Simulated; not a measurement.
`C/C=C\OC` → `[CH2]` (triplet) + `C/C=C/O` at 400 K and 1 bar (formal loss of a carbene).

Computed with an electronic-structure code on PBE0-D4/def2-TZVP structures; ΔE is electronic, products minus reactants. CBS: MP2 limit from def2 TZ/QZ plus the TZ coupled-cluster correction, frozen cores. This one scheme is used for every species. Double bonds are as drawn, so ΔE can hold a change between cis and trans. Triplets are unrestricted, without spin–orbit coupling. Each species was taken in one conformer, which may not be the lowest.

```json
{"species": "`C/C=C\\OC`", "CCSD(T)/CBS energy (Eh)": "-232.15971", "H − E (kJ/mol)": "327.8", "S (J/(mol·K))": "370.9"}
{"species": "`[CH2]` (triplet)", "CCSD(T)/CBS energy (Eh)": "-39.09499", "H − E (kJ/mol)": "59.0", "S (J/(mol·K))": "205.7"}
{"species": "`C/C=C/O`", "CCSD(T)/CBS energy (Eh)": "-192.91632", "H − E (kJ/mol)": "248.0", "S (J/(mol·K))": "314.8"}
```

H − E and S are ideal-gas, rigid-rotor, harmonic terms from PBE0-D4/def2-TZVP, for one conformer and one mirror image of each species, with the whole ground term of open shells counted as degenerate. 1 Eh = 2625.50 kJ/mol, R = 8.31446 J/(mol·K).

Question: By hand: ΔE, ΔH, ΔS and ΔG.

Answer: ΔE = (-39.09499) + (-192.91632) − (-232.15971) = 0.14840 Eh = 389.6 kJ/mol. Δ(H − E) = 59.0 + 248.0 − 327.8 = -20.8, so ΔH = 368.8 kJ/mol. ΔS = 205.7 + 314.8 − 370.9 = 149.6 J/(mol·K). ΔG = 368.8 − 400 × (149.6)/1000 = 309.0 kJ/mol.

Question: By hand: the equilibrium constant, and the temperature at which ΔG would vanish if ΔH and ΔS stayed fixed.

Answer: log₁₀ K = −ΔG/(RT ln 10) = -40.4. ΔG = 0 at ΔH/ΔS = 2465 K.

The number of gas molecules changes by +1, which sets the sign of ΔS. A doubt of 5 kJ/mol in ΔE shifts log₁₀ K by 0.7 here. Other conformers and mirror images would add mixing entropy, several J/(mol·K) or more a flexible species. Modes under 60 cm⁻¹, often nearly free rotors, make the harmonic entropy too high. A triplet takes part, so the spin changes. These are equilibria of isolated gas molecules and say nothing of rates. Largest T1 diagnostic: 0.011 (customary marks: 0.02 for closed shells, 0.045 for open ones).

Wall times of runs on species here (3 to 13 atoms): PBE0-D4/def2-TZVP relaxation (3 runs), 2.4 to 11 s each; PBE0-D4/def2-TZVP vibrational analysis (3 runs), 1.9 to 83 s each. They ran on 2 to 4 threads of various AMD EPYC and Intel Xeon processors. The hosts were shared, so the times are rough. The program was a development build.
